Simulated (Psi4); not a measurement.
# CH5OSi (SMILES CO[SiH2]) at U-wB97M-V/6-311+G(d,p)

Aim: the vertical ionisation energy of CH5OSi at U-wB97M-V/6-311+G**, from 2 runs. 

The results are computed with Psi4 1.11.

1 further run of the same task is left out (set aside as unsound or not needed).

## Step 1: Starting point

CH5OSi: 8 atoms, total charge 0, spin state doublet. As SMILES, `CO[SiH2]`. Geometry: relaxed at PBE0-D4/def2-TZVP. This is one conformer, not always the lowest.

Bond lengths: C1–O2 1.409 Å, O2–Si3 1.645 Å, C1–H4 1.091 Å, C1–H5 1.096 Å, C1–H6 1.095 Å, Si3–H7 1.488 Å, Si3–H8 1.499 Å. Angles: C1–O2–Si3 123.9°, O2–C1–H4 108.2°, O2–C1–H5 111.7°, O2–C1–H6 111.1°, O2–Si3–H7 105.9°, O2–Si3–H8 109.8°, H4–C1–H5 108.6°, H4–C1–H6 108.6°, H5–C1–H6 108.7°, H7–Si3–H8 111.1°.

## Step 2: The energy at U-wB97M-V/6-311+G(d,p)

File ch5osi.json:

```json
{
  "schema_name": "qcschema_input",
  "schema_version": 1,
  "molecule": {
    "schema_name": "qcschema_molecule",
    "schema_version": 2,
    "symbols": ["C", "O", "Si", "H", "H", "H", "H", "H"],
    "geometry": [-0.51362756, 2.042416, 0.64382969, -0.36963043, 0.21637364, -1.2882263, -0.00642507, -2.82721926, -0.77081929, -0.21353905, 3.89869397, -0.20201172, 0.93276882, 1.73628036, 2.09495038, -2.37406293, 2.02257387, 1.54825261, 0.66291592, -3.95840931, -3.25713195, 2.05583305, -3.23861263, 1.12589883],
    "molecular_charge": 0,
    "molecular_multiplicity": 2,
    "fix_symmetry": "c1",
    "fix_com": true,
    "fix_orientation": true
  },
  "driver": "energy",
  "model": {
    "method": "wb97m-v",
    "basis": "6-311+G**"
  },
  "keywords": {
    "reference": "uks",
    "puream": true,
    "e_convergence": 1e-09,
    "d_convergence": 1e-08,
    "scf_type": "pk",
    "dft_radial_points": 99,
    "dft_spherical_points": 590,
    "maxiter": 200
  }
}
```

The run is started by

```
psi4 --qcschema ch5osi.json -n 1 --memory 1600MB
```

stdout:

```text
[...]
  Running in c1 symmetry.
[...]
  Nuclear repulsion =  109.472985498490573
[...]
  Multiplicity = 2
[...]
  Nalpha       = 17
  Nbeta        = 16
[...]
    Number of basis functions: 104
[...]
   @UKS iter   1:  -405.60586393054950   -5.19245e-01   5.86268e-03 ADIIS/DIIS
[...]
   @UKS iter  13:  -405.75490799738395   -2.61480e-12   3.50992e-09 DIIS
[...]
   @S^2 Observed:                7.511031684E-01
[...]
    Orbital Energies [Eh]
    ---------------------
    Alpha Occupied:
       1A    -66.423710     2A    -19.344534     3A    -10.398092
       4A     -5.460709     5A     -3.778488     6A     -3.774838
       7A     -3.772794     8A     -1.160009     9A     -0.818618
      10A     -0.660052    11A     -0.574207    12A     -0.569225
      13A     -0.548613    14A     -0.455261    15A     -0.433804
      16A     -0.414436    17A     -0.281596
    Alpha Virtual:
      18A      0.037368    19A      0.041607    20A      0.055358
      21A      0.063100    22A      0.068361    23A      0.089061
      24A      0.092182    25A      0.119418    26A      0.136076
[...]
  @UKS Final Energy:  -405.75490799738395
   => Energetics <=
    Nuclear Repulsion Energy =            109.4729854984905728
    One-Electron Energy =                -776.1816437966829199
    Two-Electron Energy =                 287.9327586355867084
    DFT Exchange-Correlation Energy =     -27.1131002934190874
    Empirical Dispersion Energy =           0.0000000000000000
    VV10 Nonlocal Energy =                  0.1340919586408234
    Total Energy =                       -405.7549079973839525
[...]
 Multipole Moments:
 ------------------------------------------------------------------------------------
     Multipole            Electronic (a.u.)      Nuclear  (a.u.)        Total (a.u.)
 ------------------------------------------------------------------------------------
 L = 1.  Multiply by 2.5417464519 to convert [e a0] to [Debye]
 Dipole X            :          5.0429646           -5.0648440           -0.0218794
 Dipole Y            :         25.3349666          -25.1350583            0.1999083
 Dipole Z            :         16.4118574          -15.9243442            0.4875133
 Magnitude           :                                                    0.5273625
[...]
```

The result, in JSON:

```text
{
 "driver": "energy",
 "model": {
  "method": "wb97m-v",
  "basis": "6-311+G**"
 },
 "success": true,
 "return_result": -405.75490799738395,
 "properties": {
  "calcinfo_nbasis": 104,
  "calcinfo_nmo": 104,
  "calcinfo_nalpha": 17,
  "calcinfo_nbeta": 16,
  "calcinfo_natom": 8,
  "nuclear_repulsion_energy": 109.47298549849057,
  "return_energy": -405.75490799738395,
  "scf_one_electron_energy": -776.1816437966829,
  "scf_two_electron_energy": 287.9327586355867,
  "scf_vv10_energy": 0.13409195864082338,
  "scf_xc_energy": -27.113100293419087,
  "scf_dipole_moment": [-0.021879374128443985, 0.1999083031453175, 0.48751326891914104],
  "scf_total_energy": -405.75490799738395,
  "scf_iterations": 13
 }
}
```

It took 1.9 min on 1 thread of AMD EPYC 9R45 (Zen 5), shared host; peak memory 0.85 GiB.

## Step 3: The singlet cation, same level

File ch5osi.xyz:

```xyz
8
CH5OSi
C     -0.271800     1.080800     0.340700
O     -0.195600     0.114500    -0.681700
Si    -0.003400    -1.496100    -0.407900
H     -0.113000     2.063100    -0.106900
H      0.493600     0.918800     1.108600
H     -1.256300     1.070300     0.819300
H      0.350800    -2.094700    -1.723600
H      1.087900    -1.713800     0.595800
```

File job.py:

```python
import psi4

psi4.set_memory('1600 MB')
psi4.set_num_threads(1)
psi4.core.set_output_file('psi4.out', False)

with open('ch5osi.xyz') as f:
    atoms = ''.join(f.readlines()[2:])
mol = psi4.geometry('1 1\n' + atoms + 'symmetry c1\nno_reorient\nno_com')

psi4.set_options({
    'basis': '6-311+G**',
    'reference': 'rks',
    'puream': True,
    'e_convergence': 1e-09,
    'd_convergence': 1e-08,
    'scf_type': 'pk',
    'dft_radial_points': 99,
    'dft_spherical_points': 590,
})

result = psi4.energy('WB97M-V', molecule=mol)
print('E =', round(result, 9))
```

The run is started by

```
python job.py
```

psi4.out:

```text
[...]
  Running in c1 symmetry.
[...]
  Nuclear repulsion =  109.472985545356423
[...]
  Multiplicity = 1
[...]
  Nalpha       = 16
  Nbeta        = 16
[...]
    Number of basis functions: 104
[...]
   @RKS iter   1:  -405.30587541846057   -2.19256e-01   5.55210e-03 DIIS/ADIIS
[...]
   @RKS iter  13:  -405.46099083424212   -1.77351e-11   6.59419e-09 DIIS
[...]
    Orbital Energies [Eh]
    ---------------------
    Doubly Occupied:
       1A    -66.729756     2A    -19.606176     3A    -10.583613
       4A     -5.763120     5A     -4.081557     6A     -4.075693
       7A     -4.073455     8A     -1.400462     9A     -1.024822
      10A     -0.889614    11A     -0.789378    12A     -0.781857
      13A     -0.773939    14A     -0.687690    15A     -0.643410
      16A     -0.634371
[...]
  @RKS Final Energy:  -405.46099083424212
   => Energetics <=
    Nuclear Repulsion Energy =            109.4729855453564227
    One-Electron Energy =                -767.9535958723314479
    Two-Electron Energy =                 279.8597635956779754
    DFT Exchange-Correlation Energy =     -26.9716496851392193
    Empirical Dispersion Energy =           0.0000000000000000
    VV10 Nonlocal Energy =                  0.1315055821940818
    Total Energy =                       -405.4609908342421249
[...]
 Multipole Moments:
 ------------------------------------------------------------------------------------
     Multipole            Electronic (a.u.)      Nuclear  (a.u.)        Total (a.u.)
 ------------------------------------------------------------------------------------
 L = 1.  Multiply by 2.5417464519 to convert [e a0] to [Debye]
 Dipole X            :          4.7765695           -5.0648440           -0.2882745
 Dipole Y            :         23.0297698          -25.1350582           -2.1052884
 Dipole Z            :         15.9682452          -15.9243441            0.0439011
 Magnitude           :                                                    2.1253868
[...]
```

The script printed:

```text
E = -405.460990834
```

Run time: 96 s. Hardware: 1 thread of AMD EPYC 9R45 (Zen 5), shared host; peak memory 0.83 GiB.

## Step 4: Outcome

At U-wB97M-V/6-311+G**:

```
                                          quantity          value
                      doublet CH5OSi: total energy  -405.75491 Eh
                     doublet CH5OSi: dipole moment         1.34 D
doublet CH5OSi: HOMO energy (highest over α and β)       -7.66 eV
 doublet CH5OSi: LUMO energy (lowest over α and β)       -0.67 eV
                              doublet CH5OSi: ⟨S²⟩          0.751
                      singlet cation: total energy  -405.46099 Eh
                       singlet cation: HOMO energy      -17.26 eV
                       singlet cation: LUMO energy       -8.29 eV
                     singlet cation: HOMO–LUMO gap        8.98 eV
vertical ionisation energy (to the singlet cation)       7.998 eV
```

In words: The vertical ionisation energy comes to 8.00 eV (184 kcal/mol). 
